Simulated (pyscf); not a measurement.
:Ge=Se [singlet] + hydrogen (H₂) → :HGe–SeH [singlet] (addition across a multiple bond or ene-type step; singlet surface; H–H broken, Ge–H, H–Se formed). Single points on ωB97X-D3(BJ)/def2-SVP structures (PySCF, gas phase). Energies in kcal/mol from the separated reactants.

```tsv
level	barrier	reaction energy
ωB97X-D3(BJ)/def2-TZVP	?	+1.6
PBE/def2-TZVP	27.6	+4.8
r²SCAN/def2-TZVP	30.0	+4.6
PBE0-D3(BJ)/def2-TZVP	28.9	+2.0
M06-2X/def2-TZVP	34.4	+5.1
ωB97M-D3(BJ)/def2-TZVP	?	?
```

Task: Fill in the missing entries.

Result: 
- ωB97X-D3(BJ)/def2-TZVP, barrier: 34.2
- ωB97M-D3(BJ)/def2-TZVP, barrier: 34.3
- ωB97M-D3(BJ)/def2-TZVP, reaction energy: +3.1

The functionals in the table span 6.8 kcal/mol in this barrier, from PBE to M06-2X. At the saddle there is also a short Ge–H contact that neither side keeps. One saddle was located; it need not be the lowest between these sides. Elements up to Kr have no core potential and no relativistic terms here.
